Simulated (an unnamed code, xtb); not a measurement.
Molecule: NO2, charge 0, multiplicity 2. It need not be the lowest isomer of its formula. SMILES: [O][N][O]
Geometry from a B3LYP-D3(BJ)/def2-TZVP (unnamed code) optimisation:
```
N
O 1 1.1906
O 1 1.1906 2 134.41
```
Charge 0, spin multiplicity 2.

Harmonic wavenumbers from GFN2-xTB (xtb, at its own minimum), cm⁻¹: 652, 1428, 1930.

Give the harmonic wavenumbers at B3LYP-D3(BJ)/def2-TZVP (unnamed code, finite differences of forces, unscaled).

768, 1394, 1697 cm⁻¹. Zero-point energy 5.5 kcal/mol.

From these and the geometry, give the ideal-gas thermochemistry at 298.15 K and 1 atm (rigid rotor, harmonic oscillator).

Point group C2v, rotational symmetry number 2. Rotational constants 243.8, 13.11, 12.44 GHz. S(trans) 37.40, S(rot) 18.25, S(vib) 0.26, S(elec, spin only) 1.38, S 57.3 cal/(mol K). H(298) - H(0) 2.43 kcal/mol; G - E(el) -9.1 kcal/mol.
